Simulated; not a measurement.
Input file:

```yaml
crystal:
  periodic: [false, false, false]
  atoms:
    - {symbol: Si, position_ang: [0.000000, 0.000000, 0.000000]}
    - {symbol: O, position_ang: [0.000000, 0.000000, -1.506000]}
    - {symbol: O, position_ang: [0.000000, 0.000000, 1.506000]}
basis:
  gaussian: {orbitals: cc-pVDZ}
total_charge: 1
magnetization: {spin_polarized: true, initial_magnetization: 1}
hamiltonian: {xc: {name: B2PLYP}}
correlation: {electrons: outside_noble_gas}
```

```sh
$ dft run in.yaml --threads 1 --pin off --events-out ev --progress --plain --max-ram 2393MiB
```

Output:

```
439 factors; integrals over basis functions are off by at most 3.9e-4 eV
mean field evaluation 1: about -11935.6569 eV, gradient 5.5e1 eV
mean field evaluation 2: about -11935.8134 eV, gradient 5.5e1 eV
mean field evaluation 4: about -11948.0276 eV, gradient 2.8e0 eV
mean field evaluation 8: about -11948.1896 eV, gradient 1.8e-1 eV
mean field evaluation 16: about -11948.1905 eV, gradient 1.3e-4 eV
mean field evaluation 32: about -11948.1697 eV, gradient 5.6e-1 eV
mean field -11948.19053490 eV, -439.0879033833 hartree, gradient 5.0e-6 eV, S^2 0.877035; 7 other end points of the search recorded, 0 dependent functions left out
7 core orbitals not correlated: weight in the atoms' cores, before any rotation towards them, 1.000 or more for the frozen orbitals, at most 0.000 for the correlated occupied ones
reference -11948.19063662 eV, -439.0879071212 hartree; 8, 7 occupied and 31, 32 virtual orbitals, 439 factors
second order -14.99360302 eV of doubles, -0.00000000 eV of singles
Total energy: -11952.23890943 eV, -439.2366784031 hartree
```

Ran on 1 thread of Arm Neoverse V2, shared host: 3.5 s wall, 0.16 GiB peak host memory.
